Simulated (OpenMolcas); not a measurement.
# HNO (nitroxyl): a chain of runs, part 2 of 2

OpenMolcas 26.06. The steps go on from the part before.

### Step 5. A single-point energy at SC-NEVPT2(4,4)/STO-3G (run 4)

The input, step4.inp:

```
* HNO NEVPT2
&gateway
baslib=$CurrDir
coord
3
angstrom
N       -0.537060       0.267019      -0.260007
O        0.768580       0.418030       0.466150
H       -0.753760      -0.745441      -0.496607
basis=STO-3G
group=NoSym
&seward
&rasscf
fileorb=$CurrDir/step2.RasOrb
spin=1
nactel=4 0 0
inactive=6
ras2=4
orblisting=Nothing
orbappear=Compact
&caspt2
sc-nevpt2
frozen=2
```

The basis set STO-3G is read from a file made from the Basis Set Exchange's data (not shown).

Launch:

```console
$ export MOLCAS_MEM=1860
$ pymolcas step4.inp > step4.log
```

Log (excerpt; [...] marks lines left out):

```text
--- Start Module: gateway ---
[...]
--- Stop Module: gateway /rc=_RC_ALL_IS_WELL_ ---
[...]
      Basis functions           11
[...]
--- Start Module: rasscf ---
[...]
      Number of active orbitals                  4
[...]
      Spin quantum number                      0.0
[...]
      Active orbitals                            4
[...]
      Number of CSFs                            20
[...]
      Number of root(s) required                 1
[...]
      Convergence after  4 iterations
[...]
      printout of CI-coefficients larger than  0.05 for root  1
      energy=    -128.156732
      conf/sym  1111     Coeff  Weight
             1  2200  -0.89667 0.80401
             6  2020   0.37484 0.14051
            10  udud   0.15389 0.02368
            14  0202   0.13070 0.01708
            15  uudd   0.06248 0.00390
            20  0022  -0.09881 0.00976
      Natural orbitals and occupation numbers for root  1
      sym 1:   1.917728   1.670725   0.329168   0.082379
      ************************************************************************************************************************
      *                                                    Final results                                                     *
[...]
::    RASSCF root number  1 Total energy:   -128.15673183
[...]
      Total electronic charge=   16.000000
      Total            charge=   -0.000000
[...]
      Dipole Moment (debye):
      Origin of the operator (angstrom)=    0.1294    0.3120    0.1069
                   X= -8.8424E-02               Y= -1.4971E+00               Z= -2.2398E-01           Total=  1.5164E+00
      Quadrupole Moment (debye*angstrom):
[...]
--- Stop Module: rasscf /rc=_RC_ALL_IS_WELL_ ---
--- Start Module: caspt2 ---
[...]
 ###    WARNING: User changed nr of frozen orbitals.                         ###
 ###############################################################################
[...]
      E2 (Variational):          -0.0245905004
[...]
      E2 (Variational):          -0.0243850444
      Total energy:            -128.1811168754
[...]
      Reference weight:           0.98985
[...]
::    SC-NEVPT2 Root  1     Total energy:   -128.18111688
[...]
--- Stop Module: caspt2 /rc=_RC_ALL_IS_WELL_ ---
[...]
```

It took 1.7 s on 1 thread of Arm Neoverse V1, shared host; peak memory 0.37 GiB.

### Step 6. The energy at MRCI(4,4)/STO-3G (run 5)

The input, step5.inp:

```
&gateway
 baslib=$CurrDir
 coord
 3
 angstrom
 N       -0.537060       0.267019      -0.260007
 O        0.768580       0.418030       0.466150
 H       -0.753760      -0.745441      -0.496607
 basis=STO-3G
 group=NoSym

&seward

&rasscf
 fileorb=$CurrDir/step2.RasOrb
 spin=1
 nactel=4 0 0
 inactive=6
 ras2=4
 orblisting=Nothing
 orbappear=Compact

&motra
 lumorb
 frozen=2

&guga
 electrons=12
 spin=1
 inactive=4
 active=4
 ciall=1

&mrci
 sdci
```

The basis set STO-3G is read from a file made from the Basis Set Exchange's data (not shown).

Launch:

```console
$ export MOLCAS_MEM=1860
$ pymolcas step5.inp > step5.log
```

Log (excerpt; [...] marks lines left out):

```text
--- Start Module: gateway ---
[...]
--- Stop Module: gateway /rc=_RC_ALL_IS_WELL_ ---
[...]
      Basis functions           11
[...]
      Number of active orbitals                  4
[...]
      Spin quantum number                      0.0
[...]
      Active orbitals                            4
[...]
      Number of CSFs                            20
[...]
      Number of root(s) required                 1
[...]
      Convergence after  4 iterations
[...]
      printout of CI-coefficients larger than  0.05 for root  1
      energy=    -128.156732
      conf/sym  1111     Coeff  Weight
             1  2200  -0.89667 0.80401
             6  2020   0.37484 0.14051
            10  udud   0.15389 0.02368
            14  0202   0.13070 0.01708
            15  uudd   0.06248 0.00390
            20  0022  -0.09881 0.00976
      Natural orbitals and occupation numbers for root  1
      sym 1:   1.917728   1.670725   0.329168   0.082379
      ************************************************************************************************************************
      *                                                    Final results                                                     *
[...]
::    RASSCF root number  1 Total energy:   -128.15673183
[...]
      Dipole Moment (debye):
      Origin of the operator (angstrom)=    0.1294    0.3120    0.1069
                   X= -8.8424E-02               Y= -1.4971E+00               Z= -2.2398E-01           Total=  1.5164E+00
      Quadrupole Moment (debye*angstrom):
[...]
      *** WARNING: Default frozen orbitals is overwritten by user input.
      *** Default values:   2
[...]
--- Start Module: guga ---
[...]
--- Stop Module: guga /rc=_RC_ALL_IS_WELL_ ---
--- Start Module: mrci ---
[...]
       (But an ACPF correction will be computed)
       USE THE DEFAULT ACPF G-VALUE GFAC=  0.16666666666666666
[...]
                      CI ENERGY:  -128.19376038
[...]
                ACPF CORRECTION:    -0.00080985
[...]
      Total electronic charge=   16.000000
      Total            charge=   -0.000000
[...]
     ACPF CORRECTION:     -0.00080985
[...]
  CI State   1     Total energy:   -128.19376038     QDav:     -0.00097609     QACPF:     -0.00080985
[...]
--- Stop Module: mrci /rc=_RC_ALL_IS_WELL_ ---
[...]
```

It took 2.1 s on 1 thread of Arm Neoverse V1, shared host; peak memory 0.37 GiB.

### Step 7. What came out

What follows sums up all 2 parts.

| quantity | value |
| --- | --- |
| run 1, UHF/STO-3G: total energy | -128.08019 Eh |
| run 1, UHF/STO-3G: dipole moment | 1.51 D |
| run 1, UHF/STO-3G: HOMO energy | -9.57 eV |
| run 1, UHF/STO-3G: LUMO energy | 8.13 eV |
| run 1, UHF/STO-3G: HOMO–LUMO gap | 17.70 eV |
| run 1, UHF/STO-3G: ⟨S²⟩ | 0.984 |
| run 2, CASSCF(4,4)/STO-3G: total energy | -128.15673 Eh |
| run 2, CASSCF(4,4)/STO-3G: dipole moment (CASSCF density) | 1.52 D |
| run 4, SC-NEVPT2(4,4)/STO-3G: total energy | -128.18112 Eh |
| run 4, SC-NEVPT2(4,4)/STO-3G: dipole moment (CASSCF density) | 1.52 D |
| run 5, MRCI(4,4)/STO-3G: total energy | -128.19376 Eh |
| run 5, MRCI(4,4)/STO-3G: dipole moment (CASSCF density) | 1.52 D |
| run 3, CASPT2(4,4)/STO-3G | no result (crashed) |

**Reading.** ⟨S²⟩ (run 1, UHF/STO-3G) is 0.98 where a pure singlet has 0.00: the reference is spin-contaminated. Mulliken charges (run 2, CASSCF(4,4)/STO-3G) run from -0.12 on N1 to +0.14 on H3. Mulliken charges (run 4, SC-NEVPT2(4,4)/STO-3G) of the CASSCF density run from -0.12 on N1 to +0.14 on H3. Mulliken charges (run 5, MRCI(4,4)/STO-3G) of the CASSCF density run from -0.12 on N1 to +0.14 on H3. 1 of the 5 runs did not end normally.
